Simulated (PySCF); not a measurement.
## Magnetic susceptibility: SMILES C#CC1CCC1, C₆H₈

Molfile (atoms numbered from 1):
```
C6H8
     RDKit          3D

 14 14  0  0  0  0  0  0  0  0999 V2000
    1.1884   -1.8768   -1.8074 C   0  0  0  0  0  0  0  0  0  0  0  0
    0.9168   -1.2052   -0.8540 C   0  0  0  0  0  0  0  0  0  0  0  0
    0.5490   -0.3748    0.2646 C   0  0  0  0  0  0  0  0  0  0  0  0
    0.4325    1.1406   -0.0176 C   0  0  0  0  0  0  0  0  0  0  0  0
   -0.9488    1.1462    0.6529 C   0  0  0  0  0  0  0  0  0  0  0  0
   -0.9444   -0.3891    0.6629 C   0  0  0  0  0  0  0  0  0  0  0  0
    1.4409   -2.4742   -2.6317 H   0  0  0  0  0  0  0  0  0  0  0  0
    1.2061   -0.5905    1.1107 H   0  0  0  0  0  0  0  0  0  0  0  0
    0.3907    1.3587   -1.0830 H   0  0  0  0  0  0  0  0  0  0  0  0
    1.1955    1.7643    0.4438 H   0  0  0  0  0  0  0  0  0  0  0  0
   -0.9328    1.5763    1.6526 H   0  0  0  0  0  0  0  0  0  0  0  0
   -1.7495    1.6130    0.0830 H   0  0  0  0  0  0  0  0  0  0  0  0
   -1.1724   -0.8660    1.6138 H   0  0  0  0  0  0  0  0  0  0  0  0
   -1.5727   -0.8228   -0.1126 H   0  0  0  0  0  0  0  0  0  0  0  0
  1  2  3  0
  2  3  1  0
  3  4  1  0
  4  5  1  0
  5  6  1  0
  6  3  1  0
  1  7  1  0
  3  8  1  0
  4  9  1  0
  4 10  1  0
  5 11  1  0
  5 12  1  0
  6 13  1  0
  6 14  1  0
M  END
```

Computed with GIAO B3LYP/pcSseg-1 magnetisability, rotational g tensor and spin-rotation constants, non-relativistic, gas phase (PySCF). Geometry: GFN2-xTB.

Problem. What are the magnetisability and the molar susceptibility?

Solution. Isotropic -979 × 10⁻³⁰ J/T², or -58.9 × 10⁻⁶ cm³/mol; principal values -1095, -1021, -820 × 10⁻³⁰ J/T², anisotropy 246 × 10⁻³⁰ J/T² (root of half the summed squared differences of the principal values). The susceptibility is in cgs units.

Problem. Split it along the inertial axes a, b, c into diamagnetic and paramagnetic parts about the centre of mass, with the quadrupole moment.

Solution. 
```
axis  χ (10⁻⁶ cm³/mol)  diamagnetic (10⁻⁶ cm³/mol)  paramagnetic (10⁻⁶ cm³/mol)  summed x² of all electrons (Å²)  quadrupole Θ (D Å)
   a             -64.7                      -223.3                        158.6                            117.4               +2.09
   b             -61.5                      -578.0                        516.5                             33.9               -2.58
   c             -50.6                      -641.9                        591.3                             18.8               +0.49
```
Anisotropies 2χaa − χbb − χcc = -17.3 and 2χbb − χaa − χcc = -7.6 × 10⁻⁶ cm³/mol. Θ is traceless in Buckingham's convention.

Problem. And the rotational g tensor?

Solution. 
| axis | rotational constant (GHz) | g | nuclear part | electronic part |
| --- | --- | --- | --- | --- |
| a | 9.2497 | -0.0075 | 0.6819 | -0.6893 |
| b | 2.4464 | -0.0025 | 0.5911 | -0.5936 |
| c | 2.1787 | -0.0152 | 0.5900 | -0.6052 |

Asymmetric top; isotopes 12C, 1H; no vibrational averaging.

Run time: the PySCF run behind this (14 atoms in its input) took 13 s of wall time on one thread of Intel Xeon 6975P-C, with a peak memory of 0.72 GiB. The host was shared, so the time is rough.
